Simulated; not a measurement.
# One shape, several levels: triplet AlH3

Wanted: a comparison of 6 runs (UHF/6-31G*, UB2PLYP/6-31G*, UB3LYP/6-31G*, UBLYP/6-31G*, UCCSDTQ/3-21G, UCCSD(T)/3-21G) of triplet AlH3. 

The calculation is run with an electronic-structure code.

74 further runs of the same task are left out: 3 that didn't finish, 71 set aside as unsound or not needed.

## Step 1: Starting point

AlH3 has 4 atoms, charge 0, and is taken as a triplet. SMILES of the parent species: `[AlH3]`. Geometry: relaxed at PBE0-D4/def2-TZVP. That shape belongs to the parent species and isn't relaxed for this state.

Bond lengths: Al1–H2 1.586 Å, Al1–H3 1.586 Å, Al1–H4 1.586 Å. Angles: H2–Al1–H3 120.0°, H2–Al1–H4 120.0°, H3–Al1–H4 120.0°.

## Step 2: The energy at UHF/6-31G(d) (spherical functions) (run 1)

in.yaml reads:

```yaml
basis:
  gaussian: {orbitals: 6-31G_st_-spherical.json}
crystal:
  periodic: [false, false, false]
  atoms:
    - {symbol: Al, position_ang: [0.013700, -0.014800, -0.005100]}
    - {symbol: H, position_ang: [0.633200, 0.670900, 1.283600]}
    - {symbol: H, position_ang: [-1.340800, -0.832000, 0.105100]}
    - {symbol: H, position_ang: [0.749400, 0.115700, -1.403900]}
magnetization: {spin_polarized: true, initial_magnetization: 2}
hamiltonian: {xc: hf}
accuracy: high
```

The basis set 6-31G* is read from a file made from the Basis Set Exchange's data (not shown).

Command:

```
$ dft run in.yaml --threads 1 --pin off --max-ram 2610MiB --events-out events.jsonl --progress --plain --runs-dir runs
```

Log:

```text
Warning: RAYON_NUM_THREADS=1 ignored (pool sized by the plan → 1); use --threads N
Functional definition: HF
  name "HF"
  exchange = exact_x
  correlation = 0
453 factors; integrals over basis functions are off by at most 3.6e-9 eV
mean field evaluation 1: about -6623.0003 eV, gradient 7.4e0 eV
mean field evaluation 2: about -6623.0056 eV, gradient 7.4e0 eV
mean field evaluation 4: about -6623.8002 eV, gradient 1.2e0 eV
mean field evaluation 8: about -6623.8893 eV, gradient 1.4e-1 eV
mean field evaluation 16: about -6623.8964 eV, gradient 5.1e-7 eV
mean field evaluation 32: about -6623.8751 eV, gradient 2.7e-1 eV
mean field evaluation 64: about -6623.8797 eV, gradient 1.7e-1 eV
mean field evaluation 96: about -6623.8418 eV, gradient 1.5e-1 eV
mean field -6623.89642966 eV, -243.4237039516 hartree, gradient 2.5e-8 eV, S^2 2.005046; 2 other end points of the search recorded, 0 dependent functions left out
reference -6623.89642966 eV, -243.4237039516 hartree; 9, 7 occupied and 15, 17 virtual orbitals, 453 factors
Total energy: -6623.89642966 eV, -243.4237039516 hartree
```

Run time: 0.26 s. Hardware: 1 thread of Arm Neoverse V2, shared host.

## Step 3: A single-point energy at UB2PLYP/6-31G(d) (spherical functions) (run 2)

in.yaml reads:

```yaml
crystal:
  periodic: [false, false, false]
  atoms:
    - {symbol: Al, position_ang: [0.013700, -0.014800, -0.005100]}
    - {symbol: H, position_ang: [0.633200, 0.670900, 1.283600]}
    - {symbol: H, position_ang: [-1.340800, -0.832000, 0.105100]}
    - {symbol: H, position_ang: [0.749400, 0.115700, -1.403900]}
basis:
  gaussian:
    orbitals: 6-31G_st_-spherical.json
magnetization:
  spin_polarized: true
  initial_magnetization: 2
hamiltonian:
  xc: {name: B2PLYP}
correlation:
  frozen_orbitals: {Al: 5, H: 0}
accuracy: high
```

The basis set 6-31G* is read from a file made from the Basis Set Exchange's data (not shown).

Command:

```
$ dft run in.yaml --threads 1 --pin off --max-ram 2610MiB --events-out events.jsonl --progress --plain --runs-dir runs
```

Log (excerpt; [...] marks lines left out):

```text
Warning: RAYON_NUM_THREADS=1 ignored (pool sized by the plan → 1); use --threads N
Functional definition: B2PLYP
  name "B2PLYP"
[...]
453 factors; integrals over basis functions are off by at most 3.6e-9 eV
[...]
mean field -6634.96007898 eV, -243.8302855649 hartree, gradient 2.0e-8 eV, S^2 2.032465; 2 other end points of the search recorded, 0 dependent functions left out
5 core orbitals not correlated: weight in the atoms' cores, before any rotation towards them, 1.000 or more for the frozen orbitals, at most 0.000 for the correlated occupied ones
reference -6634.96010026 eV, -243.8302863472 hartree; 4, 2 occupied and 15, 17 virtual orbitals, 453 factors
second order -1.94236266 eV of doubles, -0.00000000 eV of singles
Total energy: -6635.48453818 eV, -243.8495590853 hartree
```

It took 3.3 s on 1 thread of Arm Neoverse V2, shared host; peak memory 0.11 GiB.

Run 3 isn't shown in full; the table further down has it.

## Step 4: The energy at UBLYP/6-31G(d) (spherical functions) (run 4)

run.yaml reads:

```yaml
basis:
  gaussian: {orbitals: 6-31G_st_-spherical.json}
crystal:
  periodic: [false, false, false]
  atoms:
    - {symbol: Al, position_ang: [0.013700, -0.014800, -0.005100]}
    - {symbol: H, position_ang: [0.633200, 0.670900, 1.283600]}
    - {symbol: H, position_ang: [-1.340800, -0.832000, 0.105100]}
    - {symbol: H, position_ang: [0.749400, 0.115700, -1.403900]}
magnetization: {spin_polarized: true, initial_magnetization: 2}
hamiltonian: {xc: {name: BLYP}}
accuracy: high
```

The basis set 6-31G* is read from a file made from the Basis Set Exchange's data (not shown).

Command:

```
$ dft run run.yaml --threads 1 --pin off --max-ram 2610MiB --events-out events.jsonl --progress --plain --runs-dir runs
```

Log:

```text
Warning: RAYON_NUM_THREADS=1 ignored (pool sized by the plan → 1); use --threads N
Functional definition: BLYP
  name "BLYP"
  parameter beta = 0.0042
  parameter a = 0.04918
  parameter b = 0.132
  parameter c = 0.2533
  parameter d = 0.349
  exchange = b88_x(beta = beta)
  correlation = lyp_c(a = a, b = b, c = c, d = d)
453 factors; integrals over basis functions are off by at most 3.6e-9 eV
mean field evaluation 1: about -6638.7465 eV, gradient 7.3e0 eV
mean field evaluation 2: about -6635.7687 eV, gradient 1.6e1 eV
mean field evaluation 4: about -6638.5306 eV, gradient 8.0e0 eV
mean field evaluation 8: about -6639.3809 eV, gradient 2.5e-2 eV
mean field evaluation 16: about -6638.5489 eV, gradient 8.1e0 eV
mean field evaluation 32: about -6639.3558 eV, gradient 6.3e-1 eV
mean field -6639.38091346 eV, -243.9927482357 hartree, gradient 1.8e-8 eV, S^2 2.002736; 3 other end points of the search recorded, 0 dependent functions left out
reference -6639.38095875 eV, -243.9927499001 hartree; 9, 7 occupied and 15, 17 virtual orbitals, 453 factors
Total energy: -6639.38095875 eV, -243.9927499001 hartree
```

It took 3.3 s on 1 thread of Arm Neoverse V2, shared host; peak memory 0.11 GiB.

Run 5 isn't shown in full; the table further down has it.

## Step 5: A single-point energy at UCCSD(T)/3-21G (run 6)

molecule.yaml reads:

```yaml
crystal:
  periodic: [false, false, false]
  atoms:
    - {symbol: Al, position_ang: [0.013700, -0.014800, -0.005100]}
    - {symbol: H, position_ang: [0.633200, 0.670900, 1.283600]}
    - {symbol: H, position_ang: [-1.340800, -0.832000, 0.105100]}
    - {symbol: H, position_ang: [0.749400, 0.115700, -1.403900]}
basis:
  gaussian:
    orbitals: 3-21G.json
magnetization:
  spin_polarized: true
  initial_magnetization: 2
correlation:
  method: ccsd_t
  frozen_orbitals: {Al: 5, H: 0}
accuracy: high
scf:
  omitted_lower_state_checks: [cluster_reference, increment]
```

The basis set 3-21G is read from a file made from the Basis Set Exchange's data (not shown).

Command:

```
$ dft run molecule.yaml --threads 1 --pin off --max-ram 2610MiB --events-out events.jsonl --progress --plain --runs-dir runs
```

Log:

```text
Warning: RAYON_NUM_THREADS=1 ignored (pool sized by the plan → 1); use --threads N
[... 13 lines left out ...]
5 core orbitals not correlated: weight in the atoms' cores, before any rotation towards them, 1.000 or more for the frozen orbitals, at most 0.000 for the correlated occupied ones
[... 32 lines left out ...]
Total energy: -6589.51110282 eV, -242.1600664975 hartree
Checks for a lower state left out: cluster_reference, increment
```

Run time: 0.24 s. Hardware: 1 thread of Arm Neoverse V2, shared host.

## Step 6: Overview of the runs

| run | level | frozen core orbitals | energy (Eh) | ⟨S²⟩ | wall time |
| --- | --- | --- | --- | --- | --- |
| 1 | UHF/6-31G* (spherical functions) | – | -243.423704 | 2.005 | 0.26 s |
| 2 | UB2PLYP/6-31G* (spherical functions) | 5 | -243.849559 | 2.032 | 3.3 s |
| 3 | UB3LYP/6-31G* (spherical functions) | – | -244.019028 | 2.005 | 4.2 s |
| 4 | UBLYP/6-31G* (spherical functions) | – | -243.992750 | 2.003 | 3.3 s |
| 5 | UCCSDTQ/3-21G | 5 | -242.160802 | 2.005 | 5.4 s |
| 6 | UCCSD(T)/3-21G | 5 | -242.160066 | 2.005 | 0.24 s |

## Step 7: What came out

| quantity | value |
| --- | --- |
| run 6: total energy | -242.16007 Eh |
| run 6: correlation energy (5 core orbitals frozen) | -62.0 mEh |
| run 6: (T) correction | -1.20 mEh |
| run 6: ⟨S²⟩ of the reference determinant | 2.005 |
| run 6: T1 diagnostic | 0.047 |

Totals of different functionals can't be ranked against each other. All runs together took 17 s, the longest 5.4 s.
